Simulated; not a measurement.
A nudged elastic band was laid between two geometries of CH6AlN + H2 (11 atoms, charge 0, multiplicity 1).

The calculation used an electronic-structure code, RKS B3LYP-D4/def2-SVP.

```yaml
movable_images: 7
climbing_image: yes
spring: 5.0 eV/Å²
optimiser: quadratic models (default)
start_path: through a guess of the saddle point
force_threshold: 0.05 eV/Å
iteration_limit: 60
end_points: relaxed
```

Image 0:

```xyz
11
Properties=species:S:1:pos:R:3
Al 0.109 0.215 0.270
C 0.206 0.257 2.228
H -0.674 -0.219 2.693
H 1.107 -0.245 2.619
H 0.231 1.298 2.597
N 1.603 0.097 -0.690
H 2.543 0.013 -0.314
H 1.643 0.113 -1.705
H -1.240 0.357 -0.551
H -0.690 -2.575 0.228
H -0.710 -2.456 0.980
```

Image 8:

```xyz
11
Properties=species:S:1:pos:R:3
Al -0.050 -0.758 -0.673
C 0.009 -0.189 2.624
H -0.726 0.620 2.736
H 0.453 -0.425 3.601
H 0.805 0.129 1.933
N 1.502 0.079 -0.914
H 2.413 -0.370 -0.940
H 1.608 1.079 -1.065
H -1.372 0.111 -0.702
H -0.021 -2.329 -0.482
H -0.494 -1.090 2.239
```

(1) What changes between the two ends?

(2) Give the energies along the band, and the barrier.

(3) What is the geometry of the highest image?

## Answers

(1) Bonds broken: Al1–C2, H10–H11. Bonds formed: Al1–H10, C2–H11. CH6AlN + H2 becomes AlH4N + CH4.

(2) The run converged. The highest image is number 4 of 0 to 8, 1.36 eV above the first end and 1.74 eV above the last; the last end lies 0.38 eV below the first. The profile has 3 maxima (images 1, 4, 6) with wells between them (images 3, 5): this band takes more than one step, which may be the mechanism or a detour left from its start path. Neighbouring images differ by up to 1.6 eV, so the band resolves the path poorly. A vibrational analysis at the climbing image gives one clearly imaginary mode, 1380i cm⁻¹: a first-order saddle point. The orbitals stay closed-shell, which can raise the energy where a bond breaks towards radicals; this wasn't checked here.

| image | path coordinate (Å) | energy (eV) | Al1–C2 (Å) | H10–H11 (Å) | Al1–H10 (Å) |
| --- | --- | --- | --- | --- | --- |
| 0 | 0.00 | 0.00 | 1.96 | 0.76 | 2.90 |
| 1 | 1.34 | 0.28 | 1.96 | 0.76 | 2.50 |
| 2 | 2.67 | 0.26 | 1.96 | 0.76 | 2.48 |
| 3 | 4.01 | 0.04 | 1.96 | 0.76 | 2.56 |
| 4 | 5.34 | 1.36 | 2.15 | 1.08 | 1.76 |
| 5 | 6.75 | -0.21 | 2.88 | 2.05 | 1.58 |
| 6 | 8.15 | 0.07 | 2.86 | 2.47 | 1.59 |
| 7 | 9.55 | -0.29 | 3.11 | 2.83 | 1.58 |
| 8 | 10.95 | -0.38 | 3.35 | 3.03 | 1.58 |

(3) 
```xyz
11
Properties=species:S:1:pos:R:3:forces:R:3
Al -0.038 -0.453 0.015 -0.01 0.00 0.00
C 0.013 -0.031 2.124 0.00 0.00 0.00
H -0.983 0.104 2.571 0.00 0.00 0.00
H 0.692 -0.462 2.878 0.00 0.00 0.00
H 0.427 0.967 1.883 0.00 0.00 0.00
N 1.505 0.083 -0.706 0.00 0.00 -0.01
H 1.695 0.042 -1.703 0.00 0.00 0.00
H 2.382 0.184 -0.203 0.00 0.00 0.00
H -1.452 -0.151 -0.600 0.00 0.00 0.00
H -0.085 -2.089 0.663 0.00 0.00 0.00
H -0.029 -1.337 1.434 0.01 0.01 0.01
```

Time of the run: 2.6 min on 2 threads of Intel(R) Xeon(R) 6975P-C (Granite Rapids), with other jobs on the host, peak memory 0.19 GiB.
